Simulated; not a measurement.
**Smallest direct gap on the k points sampled of FeS2 (Pnnm, No. 58) at several levels of theory**

No measured value is used here.

```csv
level (code),value (eV)
dielectric-dependent PBEsol hybrid,1.71
HSE06,[?]
PBE0,3.35
```

**Question.** Complete the blanks.

**Answer.** 
- HSE06, value (eV): 2.63

At these levels the smallest gap is indirect and lower: dielectric-dependent PBEsol hybrid 1.30, HSE06 2.07, PBE0 2.77 eV. Computed values are for a static lattice. The crystal itself was run without spin with dielectric-dependent PBEsol hybrid, HSE06, PBE0; a magnetic state was not tried in these runs. The dielectric-dependent PBEsol hybrid took an exact-exchange fraction of 0.050 (1/ε∞ as computed). Values are at the PBEsol cell. The program's density-functional and Hartree–Fock values are scalar-relativistic unless marked +SOC, with PAW data made under PBE.
